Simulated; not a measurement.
Program: an electronic-structure code.

Input file:

```yaml
crystal:
  periodic: [false, false, false]
  atoms:
    - { symbol: Si, position_ang: [0.0, 0.0, 0.0] }
    - { symbol: H, position_ang: [0.0, 0.0, 1.81] }
    - { symbol: H, position_ang: [1.3768, 0.0, -0.4862] }
    - { symbol: H, position_ang: [-0.6877, 1.1914, -0.4862] }
    - { symbol: Cl, position_ang: [-1.0032, -1.7381, -0.7093] }
    - { symbol: O, position_ang: [0.7368, -1.7285, 0.6243] }
    - { symbol: H, position_ang: [0.102, -2.4744, 0.3777] }
    - { symbol: H, position_ang: [0.3766, -0.8836, 1.7351] }
basis:
  gaussian: { orbitals: def2-SVP }
hamiltonian:
  xc: pbe
neb:
  order_check: false
  images: 9
  f_tol: 0.05
  max_iterations: 8
  final_atoms:
    - { symbol: Si, position: [0.0, 0.0, 0.0] }
    - { symbol: H, position: [0.0, 0.0, 1.81] }
    - { symbol: H, position: [1.3768, 0.0, -0.4862] }
    - { symbol: H, position: [-0.6877, 1.1914, -0.4862] }
    - { symbol: Cl, position: [-1.0032, -1.7381, -0.7093] }
    - { symbol: O, position: [0.7368, -1.7285, 0.6243] }
    - { symbol: H, position: [0.102, -2.4744, 0.3777] }
    - { symbol: H, position: [0.3766, -0.8836, 1.7351] }
  initial_path: idpp
```

Command:

```bash
$ dft run input.yaml --threads 1 --pin off --max-ram 2048MiB --backend cpu --events-out ev --progress --plain --runs-dir out
```

**Question.** Does this input run?

**Answer.** The program refused the input.

```
Error: 8 input errors — fix all and re-run
  1. invalid value for `neb.final_atoms`: atom 0 takes position alone, and under basis.gaussian position_ang alone
  2. invalid value for `neb.final_atoms`: atom 1 takes position alone, and under basis.gaussian position_ang alone
  3. invalid value for `neb.final_atoms`: atom 2 takes position alone, and under basis.gaussian position_ang alone
  4. invalid value for `neb.final_atoms`: atom 3 takes position alone, and under basis.gaussian position_ang alone
  5. invalid value for `neb.final_atoms`: atom 4 takes position alone, and under basis.gaussian position_ang alone
  6. invalid value for `neb.final_atoms`: atom 5 takes position alone, and under basis.gaussian position_ang alone
  7. invalid value for `neb.final_atoms`: atom 6 takes position alone, and under basis.gaussian position_ang alone
  8. invalid value for `neb.final_atoms`: atom 7 takes position alone, and under basis.gaussian position_ang alone
```

Run time: the PBE/def2-SVP path search behind this (8 atoms in its input) lasted 0.03 s of wall time on one thread of Intel Xeon Platinum 8488C (Sapphire Rapids). The host was shared with other jobs. The program was a development build.
